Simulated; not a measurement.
Input (BLYP/def2-TZVPD) for NO⁻ at a B3LYP-D3(BJ)/def2-TZVP geometry. It is run as a restricted closed-shell singlet, with both π* electrons in one orbital; the ion's ground state is the triplet (³Σ⁻), which is not calculated here:

Input:
```yaml
crystal:
  periodic: [false, false, false]
  atoms:
    - {symbol: N, position_ang: [-0.00000000, -0.00000000, -0.67156643]}
    - {symbol: O, position_ang: [0.00000000, 0.00000000, 0.58762062]}
basis:
  gaussian:
    orbitals: def2-TZVPD
hamiltonian:
  xc: {name: BLYP}
total_charge: -1
output: {forces: true}
```

Output:

```
WARN dft: RAYON_NUM_THREADS=1 ignored (pool sized by the plan → 1); use --threads N
Functional definition: BLYP
integrals: 0.01 GiB planned
363 factors; their error is unknown
mean field: 0.12 GiB planned
mean field evaluation 1: about -3509.9613 eV, gradient 7.8e1 eV
mean field evaluation 2: about -3488.0567 eV, gradient 1.7e2 eV
mean field evaluation 4: about -3530.1651 eV, gradient 5.0e1 eV
mean field evaluation 8: about -3534.5155 eV, gradient 7.2e0 eV
mean field evaluation 16: about -3534.5969 eV, gradient 2.9e-1 eV
mean field evaluation 32: about -3520.2644 eV, gradient 4.3e1 eV
mean field evaluation 64: about -3529.1369 eV, gradient 1.4e1 eV
mean field -3534.59699230 eV, -129.8940436310 hartree, gradient 1.5e-5 eV, S^2 0.000000; 6 other end points of the search recorded, 0 dependent functions left out
the calculation of the forces begins
reference -3534.59722414 eV, -129.8940521509 hartree; 8, 8 occupied and 69, 69 virtual orbitals, 363 factors
Total energy: -3534.59722414 eV, -129.8940521509 hartree
Atom 0 at    -0.000000    -0.000000    -0.671566 Å, force    -0.000000     0.000000    -1.129596 eV/Å
Atom 1 at     0.000000     0.000000     0.587621 Å, force     0.000000    -0.000000     1.129596 eV/Å
Dipole moment:     0.000000    -0.000000     0.264000 e Å
```
